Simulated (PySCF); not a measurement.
# BNH4 (BH2(NH2)) at CCSDT/STO-3G

Aim: the vertical ionisation energy of BNH4 (BH2(NH2)) at CCSDT/STO-3G, from 2 runs. Input form: a Python script.

The results are computed with PySCF 2.14.0.

6 further runs of the same task are left out: 6 set aside as unsound or not needed.

## 1. The molecule

BNH4: 6 atoms, total charge 0, spin state singlet. As SMILES, `[H]B([H])N`. The shape is that of a GFN2-xTB optimisation.

Bond lengths: B1–N4 1.378 Å, B1–H2 1.171 Å, B1–H3 1.171 Å, N4–H5 1.007 Å, N4–H6 1.007 Å. Angles: B1–N4–H5 123.8°, B1–N4–H6 123.7°, H2–B1–N4 118.8°, H3–B1–N4 119.0°, H5–N4–H6 112.5°, H2–B1–H3 122.1°.

## 2. A single-point energy at CCSDT/STO-3G

Contents of calc.py:

```python
from pyscf import gto, cc

mol = gto.Mole()
mol.atom = '''
B    0.341950   0.595150   0.003650
H    1.330110   0.674300   0.627440
H   -0.078600   1.496820  -0.614110
N   -0.345390  -0.598720  -0.003870
H   -1.199300  -0.750580  -0.515060
H   -0.048780  -1.416960   0.501960
'''
mol.basis = 'sto-3g'
mol.charge = 0
mol.spin = 0
mol.verbose = 3
mol.max_memory = 1860
mol.build()

mf = mol.RHF()
mf.conv_tol = 1e-10
mf.kernel()
if not mf.converged:
    mf = mf.newton().run(mf.mo_coeff, mf.mo_occ)

mycc = cc.CCSDT(mf, frozen=2)
mycc.kernel()
e_final = mycc.e_tot
print('E(%s) = %.9f' % ('CCSDT', e_final))
```

The run is started by

```sh
OMP_NUM_THREADS=1 python calc.py
```

Standard output:

```text
converged SCF energy = -80.4653693325465
_make_eris_incore_RCCSDT

WARN: A large `blksize` is being used, which may cause large memory consumption
      for storing contraction intermediates. If memory is sufficient, consider using
      `pyscf.cc.rccsdt_highm.RCCSDT` instead.

WARN: A large `blksize_oovv` is being used, which may cause large memory consumption
      for storing contraction intermediates. If memory is sufficient, consider using
      `pyscf.cc.rccsdt_highm.RCCSDT` instead.

WARN: A large `blksize_oooo` is being used, which may cause large memory consumption
      for storing contraction intermediates. If memory is sufficient, consider using
      `pyscf.cc.rccsdt_highm.RCCSDT` instead.

RCCSDT converged
E(RCCSDT) = -80.5856958428872   E_corr = -0.1203265103407479
E_corr(same-spin) = -0.010767469235157
E_corr(oppo-spin) = -0.109559041105591
E(CCSDT) = -80.585695843
```

It took 0.8 s on 1 thread of Arm Neoverse V2, shared host; peak memory 0.12 GiB.

## 3. The doublet cation, same level

Contents of start.xyz:

```xyz
6
BH4N
B      0.341950     0.595150     0.003650
H      1.330110     0.674300     0.627440
H     -0.078600     1.496820    -0.614110
N     -0.345390    -0.598720    -0.003870
H     -1.199300    -0.750580    -0.515060
H     -0.048780    -1.416960     0.501960
```

Contents of run.py:

```python
from pyscf import gto, cc

mol = gto.Mole()
mol.atom = 'start.xyz'
mol.max_memory = 1860
mol.verbose = 3
mol.charge = 1
mol.spin = 1
mol.basis = 'sto-3g'
mol.build()

myscf = mol.UHF()
myscf.conv_tol = 1e-10
myscf.kernel()
if not myscf.converged:
    myscf = myscf.newton().run(myscf.mo_coeff, myscf.mo_occ)

mycc = cc.CCSDT(myscf, frozen=2)
mycc.kernel()
e_tot = mycc.e_tot
print('Final energy', e_tot)
```

The run is started by

```sh
OMP_NUM_THREADS=1 python run.py
```

Standard output:

```text
converged SCF energy = -80.1627876135009  <S^2> = 0.75794323  2S+1 = 2.0079275
_make_eris_incore_UCCSDT

WARN: A large `blksize_v_aaa` is being used, which may cause large memory consumption
      for storing contraction intermediates. If memory is sufficient, consider using
      `pyscf.cc.uccsdt_highm.UCCSDT` instead.

WARN: A large `blksize_v_aab` is being used, which may cause large memory consumption
      for storing contraction intermediates. If memory is sufficient, consider using
      `pyscf.cc.uccsdt_highm.UCCSDT` instead.

UCCSDT converged
E(UCCSDT) = -80.2558348286815   E_corr = -0.09304721518061436
E_corr(same-spin) = -0.00607241773994588
E_corr(oppo-spin) = -0.0869747974406685
Final energy -80.2558348286815
```

It took 1.4 s on 1 thread of Arm Neoverse V2, shared host; peak memory 0.12 GiB.

## 4. What came out

At CCSDT/STO-3G, 2 core orbitals frozen:

| quantity | value |
| --- | --- |
| singlet BNH4: total energy | -80.58570 Eh |
| singlet BNH4: dipole moment (Hartree–Fock density) | 1.75 D |
| singlet BNH4: HOMO energy (Hartree–Fock orbitals) | -10.33 eV |
| singlet BNH4: LUMO energy (Hartree–Fock orbitals) | 9.20 eV |
| singlet BNH4: HOMO–LUMO gap (Hartree–Fock orbitals) | 19.54 eV |
| singlet BNH4: correlation energy (2 core orbitals frozen) | -120.3 mEh |
| singlet BNH4: T1 diagnostic | 0.019 |
| doublet cation: total energy | -80.25583 Eh |
| doublet cation: HOMO energy (Hartree–Fock orbitals) (highest over α and β) | -19.70 eV |
| doublet cation: LUMO energy (Hartree–Fock orbitals) (lowest over α and β) | -6.62 eV |
| doublet cation: correlation energy (2 core orbitals frozen) | -93.0 mEh |
| doublet cation: ⟨S²⟩ of the reference determinant | 0.758 |
| doublet cation: T1 diagnostic | 0.006 |
| vertical ionisation energy (to the doublet cation) | 8.976 eV |

What this shows: Removing an electron at fixed nuclei costs 8.98 eV (207 kcal/mol). In a minimal basis such a difference can be off by several eV, whatever the method. Mulliken charges (doublet cation) of the mean-field density run from -0.21 on N4 to +0.42 on B1; they depend strongly on the basis.
